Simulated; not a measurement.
System: SnS (Pnma, No. 62). Method: r²SCAN-D4 (PAW).

Run with plane-wave cutoff 560 eV, 8×8×4 k mesh (along the axes of the cell as run), Fermi–Dirac smearing 0.01 eV, scalar-relativistic PAW data made under PBE.

Response to compression and expansion:

Shape and atoms are relaxed at each volume.

| V (Å³/atom) | P (GPa) | direct gap at Γ (eV) | smallest gap on the k mesh (eV) |
|---|---|---|---|
| 24.539 | 1.19 | 1.754 | 1.198 |
| 25.050 | 1.44 | 1.794 | 1.262 |
| 25.561 | 0.00 | 1.781 | 1.290 |
| 26.072 | -0.92 | 1.776 | 1.325 |
| 26.584 | -1.40 | 1.769 | 1.378 |

The fundamental gap (1.24 eV at the equilibrium volume, with added k points) lies elsewhere than Γ–Γ.

Note: the relaxation could not lower the start's symmetry, so the cell can be a saddle point above a distorted one; the volume lies 5 % above that of the published cell.

Spin–orbit coupling is not included.
